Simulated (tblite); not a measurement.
# C3H2NO (SMILES N#CC[C]=O) at GFN2-xTB

What is the vertical doublet–quartet gap of C3H2NO at GFN2-xTB? 

The calculation is run with tblite 0.8.0.

18 further runs of the same task are left out: 18 set aside as unsound or not needed.

## 1. Starting point

C3H2NO has 7 atoms, charge 0, and is taken as a doublet. SMILES: `N#CC[C]=O`. The shape is that of a GFN2-xTB optimisation. This is one conformer, not always the lowest.

Bond lengths: N1–C2 1.142 Å, C2–C3 1.443 Å, C3–C4 1.501 Å, C4–O5 1.184 Å, C3–H6 1.097 Å, C3–H7 1.097 Å. Angles: N1–C2–C3 178.9°, C2–C3–C4 113.8°, C3–C4–O5 130.4°, C2–C3–H6 108.9°, C2–C3–H7 108.9°, C4–C3–H6 108.5°, C4–C3–H7 107.9°, H6–C3–H7 108.8°.

## 2. Energy and forces at GFN2-xTB

The input, start.xyz:

```xyz
7

N     -0.241190    -2.248820     0.980510
C     -0.060110    -1.179930     0.621790
C      0.187590     0.174290     0.188900
C     -0.512730     0.539160    -1.087590
O     -0.485780     1.541500    -1.717700
H      1.266470     0.309410     0.044380
H     -0.154250     0.864400     0.969720
```

The input, script.py:

```python
"""GFN2-xTB energy and gradient"""
import json
import numpy as np
from tblite.interface import Calculator
from tblite.interface import symbols_to_numbers

symbols = list(map(str, np.loadtxt("start.xyz", skiprows=2, usecols=0, dtype=str, ndmin=1)))
numbers = np.array(symbols_to_numbers(symbols))
positions = np.loadtxt("start.xyz", skiprows=2, usecols=(1, 2, 3), ndmin=2) / 0.529177210903

calculator = Calculator("GFN2-xTB", numbers, positions, charge=0, uhf=1)
calculator.set("accuracy", 0.1)
calculator.add("spin-polarization", 1.0)
result = calculator.singlepoint()

print(f"total energy: {result.get('energy') * 27.211386:.8f} eV")
eps = np.atleast_2d(result.get("orbital-energies")) * 27.211386
occ = np.atleast_2d(result.get("orbital-occupations"))
filled = occ.sum(axis=0) if eps.shape[0] == 1 else occ[0]
homo = np.nonzero(filled > 0.5)[0].max()
print(f"HOMO {eps[0, homo]:.4f} eV")
if homo + 1 < eps.shape[1]:
    print(f"LUMO {eps[0, homo + 1]:.4f} eV, gap {eps[0, homo + 1] - eps[0, homo]:.4f} eV")
mu = result.get("dipole") * 2.541746
print(f"|mu|: {np.linalg.norm(mu):.4f} D, components " + " ".join(f"{c:.4f}" for c in mu))
q = result.get("charges")
g = result.get("gradient")
print("atom     charge      dE/dx        dE/dy        dE/dz   (Eh/bohr)")
for i, s in enumerate(symbols):
    print(f"{s:<2}{i + 1:<3} {q[i]:9.4f} {g[i, 0]:12.7f} {g[i, 1]:12.7f} {g[i, 2]:12.7f}")
print(f"gradient norm {np.linalg.norm(g):.6f} Eh/bohr")
out = {k: np.asarray(result.get(k)).tolist() for k in ("energy", "gradient", "charges", "dipole", "orbital-energies", "orbital-occupations")}
out.update(symbols=symbols, positions=(positions * 0.529177210903).tolist())
json.dump(out, open("results.json", "w"))
```

The run is started by

```bash
$ python script.py
```

What it wrote:

```text
------------------------------------------------------------
  cycle        total energy    energy error   density error
------------------------------------------------------------
      1     -14.07158294452  -1.4292189E+01   2.2409296E-01
      2     -14.17485737257  -1.0327443E-01   1.3236063E-01
      3     -14.25315370403  -7.8296331E-02   9.0423740E-02
      4     -14.28762137579  -3.4467672E-02   2.1069732E-02
      5     -14.29115691859  -3.5355428E-03   7.1626850E-03
      6     -14.29105329674   1.0362185E-04   6.2417152E-03
      7     -14.29143679253  -3.8349580E-04   1.7153079E-03
      8     -14.29144861605  -1.1823512E-05   7.4474796E-04
      9     -14.29145400373  -5.3876793E-06   2.2651020E-04
     10     -14.29145405376  -5.0034609E-08   1.0438608E-04
     11     -14.29145410831  -5.4548376E-08   3.4538973E-05
     12     -14.29145412275  -1.4437154E-08   7.8746554E-06
     13     -14.29145412299  -2.4800606E-10   2.1554312E-06
     14     -14.29145412299   2.1671553E-13   1.3266871E-06
------------------------------------------------------------

 total:                                   0.008 sec
total energy: -388.89027464 eV
HOMO -9.4920 eV
LUMO -8.0477 eV, gap 1.4443 eV
|mu|: 2.7416 D, components 1.4053 2.1634 0.9280
atom     charge      dE/dx        dE/dy        dE/dz   (Eh/bohr)
N 1     -0.2063    0.0000065   -0.0002696    0.0001123
C 2      0.1182    0.0001254    0.0002714    0.0001318
C 3     -0.0561    0.0003448    0.0000911    0.0004929
C 4      0.1520   -0.0005903    0.0008511   -0.0016212
O 5     -0.2271    0.0002102   -0.0007578    0.0009517
H 6      0.1090    0.0000978   -0.0001835   -0.0001340
H 7      0.1104   -0.0001943   -0.0000027    0.0000664
gradient norm 0.002427 Eh/bohr
```

It took 0.23 s on 1 thread of Intel Xeon at 2.70GHz, shared host.

## 3. The quartet at the same level

The input, run.py:

```python
import json
import numpy as np
from tblite.interface import Calculator

symbols = ["N", "C", "C", "C", "O", "H", "H"]
numbers = np.array([7, 6, 6, 6, 8, 1, 1])
positions = np.array([  # bohr
    [-0.455783, -4.249654, 1.852895],
    [-0.113591, -2.229745, 1.175013],
    [0.354494, 0.329360, 0.356969],
    [-0.968919, 1.018865, -2.055247],
    [-0.917991, 2.913013, -3.245983],
    [2.393281, 0.584700, 0.083866],
    [-0.291490, 1.633479, 1.832505],
])

xtb = Calculator("GFN2-xTB", numbers, positions, charge=0, uhf=3)
xtb.set("verbosity", 0)
xtb.set("accuracy", 0.1)
xtb.add("spin-polarization", 1.0)
wfn = xtb.singlepoint()

print(f"total energy: {wfn.get('energy'):.8f} Eh")
eps = np.atleast_2d(wfn.get("orbital-energies")) * 27.211386
occ = np.atleast_2d(wfn.get("orbital-occupations"))
filled = occ.sum(axis=0) if eps.shape[0] == 1 else occ[0]
homo = np.nonzero(filled > 0.5)[0].max()
print(f"HOMO {eps[0, homo]:.4f} eV")
if homo + 1 < eps.shape[1]:
    print(f"LUMO {eps[0, homo + 1]:.4f} eV, gap {eps[0, homo + 1] - eps[0, homo]:.4f} eV")
mu = wfn.get("dipole") * 2.541746
print(f"dipole: {np.linalg.norm(mu):.4f} D, components " + " ".join(f"{c:.4f}" for c in mu))
q = wfn.get("charges")
g = wfn.get("gradient")
print("atom     charge      dE/dx        dE/dy        dE/dz   (Eh/bohr)")
for i, s in enumerate(symbols):
    print(f"{s:<2}{i + 1:<3} {q[i]:9.4f} {g[i, 0]:12.7f} {g[i, 1]:12.7f} {g[i, 2]:12.7f}")
print(f"gradient norm {np.linalg.norm(g):.6f} Eh/bohr")
out = {k: np.asarray(wfn.get(k)).tolist() for k in ("energy", "gradient", "charges", "dipole", "orbital-energies", "orbital-occupations")}
out.update(symbols=symbols, positions=(positions * 0.529177210903).tolist())
json.dump(out, open("results.json", "w"))
```

The run is started by

```bash
$ python run.py
```

What it wrote:

```text
total energy: -14.09294533 Eh
HOMO -7.1598 eV
LUMO -7.0086 eV, gap 0.1512 eV
dipole: 2.7894 D, components 1.5064 0.0071 2.3476
atom     charge      dE/dx        dE/dy        dE/dz   (Eh/bohr)
N 1     -0.1137    0.0049589    0.0419620   -0.0185264
C 2      0.1194   -0.0055547   -0.0516344    0.0256224
C 3     -0.0241   -0.0117113   -0.0105727   -0.0121740
C 4      0.0425    0.0308063    0.1586761   -0.0613713
O 5     -0.2563   -0.0163200   -0.1445189    0.0739883
H 6      0.1169   -0.0014420    0.0033949   -0.0030877
H 7      0.1154   -0.0007372    0.0026931   -0.0044513
gradient norm 0.249900 Eh/bohr
```

Run time: 0.27 s. Hardware: 1 thread of Intel Xeon at 2.70GHz, shared host.

## 4. What came out

Level: GFN2-xTB.

| quantity | value |
| --- | --- |
| doublet: total energy | -14.29145 Eh |
| doublet: dipole moment | 2.74 D |
| doublet: HOMO energy (as the program lists it) | -9.49 eV |
| doublet: LUMO energy (as the program lists it) | -8.05 eV |
| doublet: largest force on an atom | 0.099 eV/Å |
| quartet: total energy | -14.09295 Eh |
| quartet: dipole moment | 2.79 D |
| quartet: HOMO energy (as the program lists it) | -7.16 eV |
| quartet: LUMO energy (as the program lists it) | -7.01 eV |
| quartet: largest force on an atom | 8.891 eV/Å |
| vertical energy of the quartet above the doublet | 5.402 eV |

At this shape the quartet lies 5.40 eV (521 kJ/mol) above the doublet. Mulliken charges (doublet) run from -0.23 on O5 to +0.15 on C4.
